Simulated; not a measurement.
## Cubic perovskite KNbO3 (cubic high-temperature phase)

Computed with LDA (PAW).

Settings: plane-wave cutoff 520 eV, 8×8×8 k mesh, Fermi–Dirac smearing 0.01 eV, no spin polarisation, scalar-relativistic PAW data made under PBE.

Cell (relaxed at this level):

```cif
data_KNbO3
_chemical_formula_sum 'K1 Nb1 O3'
_space_group_name_H-M_alt 'Pm-3m'
_space_group_IT_number 221
_space_group_name_Hall '-P 4 2 3'
_cell_length_a 3.95358
_cell_length_b 3.95358
_cell_length_c 3.95358
_cell_angle_alpha 90.000
_cell_angle_beta 90.000
_cell_angle_gamma 90.000
loop_
_atom_site_label
_atom_site_type_symbol
_atom_site_symmetry_multiplicity
_atom_site_Wyckoff_symbol
_atom_site_fract_x
_atom_site_fract_y
_atom_site_fract_z
_atom_site_occupancy
K1 K 1 a 0.00000 0.00000 0.00000 1
Nb1 Nb 1 b 0.50000 0.50000 0.50000 1
O1 O 3 c 0.00000 0.50000 0.50000 1
```

For cubic perovskite KNbO3 (cubic high-temperature phase), the bulk modulus is 205 GPa. The band gap is 1.55 eV, the smallest direct gap on the k points sampled comes out as 2.20 eV and the pressure derivative B′ of the bulk modulus comes out as 4.5.

Note: the relaxation could not lower the start's symmetry, so the cell can be a saddle point above a distorted one.

Spin–orbit coupling is not included.

The computed numbers hold no vibrational or temperature effects.

Cost on a shared machine: around 50 core-seconds (rough).
